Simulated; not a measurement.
System: trifluoromethylboronic acid, CH₂BF₃O₂, net charge 0, singlet state. 
Coordinates optimised at B3LYP-D3(BJ)/def2-TZVP:
SMILES: OB(O)C(F)(F)F
```xyz
9

O     -1.1700     1.4440    -0.7618
B     -0.9302     0.3113    -0.0721
O     -1.9169    -0.4040     0.5180
C      0.6099    -0.1762     0.0295
F      0.7095    -1.3318     0.7528
F      1.4023     0.7288     0.6424
F      1.1549    -0.4325    -1.1788
H     -2.1014     1.6924    -0.7937
H     -1.6116    -1.1929     0.9796
```
Charge 0, spin multiplicity 1.


Property: enthalpy of formation at 298 K (from the atomisation energy, B3LYP-D3(BJ)/def2-TZVP harmonic zero-point and thermal terms from the program, and the atoms' enthalpies of formation in the G2/97 table, which holds older values for B and Si; no spin-orbit terms, and no core term in the frozen-core levels), in kcal/mol. Correlated levels leave the core frozen unless marked. UHF or UKS for open shells. Spin-orbit coupling is left out. Non-relativistic. The coupled-cluster limit lacks core correlation, which all-electron functionals hold. Basis-set limits of correlation are two-point, X^-3; Hartree-Fock from the larger set.

```csv
level,program,enthalpy of formation at 298 K (kcal/mol),minus last row
HF/cc-pVQZ,unnamed code,-33.3,285.4
revPBE/def2-TZVPD,unnamed code,-303.2,15.5
B3LYP/def2-TZVPD,unnamed code,-304.7,14.0
PBE0/STO-3G,unnamed code,-344.7,-26.0
PBE0/6-31G*,unnamed code,-316.9,1.8
MP2/aug-cc-pVQZ,unnamed code,-353.5,-34.8
CCSD/STO-3G,unnamed code,-144.2,174.5
CCSD/aug-cc-pVDZ,unnamed code,-236.3,82.4
CCSD(T)/cc-pwCVTZ,unnamed code,-292.1,26.6
"CCSD(T)/CBS(aug-cc-pVTZ,aug-cc-pVQZ)",unnamed code,-318.7,0.0
```
